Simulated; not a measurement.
One start relaxed at several levels (unnamed code in def2-TZVP; correlated levels with the program's default frozen cores; the program runs unrestricted): diphosphorus, multiplicity 5.

```xyz
2

P      0.9705    -0.0036    -0.0207
P     -0.9705     0.0036     0.0207
```
Charge 0, spin multiplicity 5.

MP2 started from a stationary point reached with r2SCANh/def2-TZVP; CCSD(T) started from a stationary point reached with r2SCANh/def2-TZVP. Bonds are judged by distance (1.2 times the sum of covalent radii, 1.32 for bridging hydrogen, 1.5 where pieces are held stiffly; atoms across a flat four-ring of two O, N, S or halogen bridges, and doubly bridged s-block atoms, are not joined).

The multiplicity alone is fixed; the levels may sit in different spatial states.

```csv
level,first stationary point,lowering from it (kcal/mol),final structure,point group,P–P bonds (Å),lowest mode (cm⁻¹),"rough cost (core-s, shared machine)"
r2SCANh,minimum,0.0,same bonds,D∞h,2.345,411,10
CAM-B3LYP,minimum,0.0,same bonds,D∞h,2.342,417,10
MP2,minimum,0.0,same bonds,D∞h,2.341,422,8 (from a pre-relaxed start)
CCSD(T),minimum,0.0,same bonds,D∞h,2.368,391,60 (from a pre-relaxed start)
```

r2SCANh: At this level the state lies 78.5 kcal/mol above the end found at multiplicity 1.
r2SCANh: At the end point <S²> = 6.03.
CAM-B3LYP: At this level the state lies 81.0 kcal/mol above the end found at multiplicity 1.
CAM-B3LYP: At the end point <S²> = 6.01.
MP2: At this level the state lies 91.9 kcal/mol above the end found at multiplicity 1.
MP2: At the end point <S²> of the reference = 6.06.
CCSD(T): At this level the state lies 84.5 kcal/mol above the end found at multiplicity 1.
CCSD(T): At the end point <S²> of the reference = 6.05.
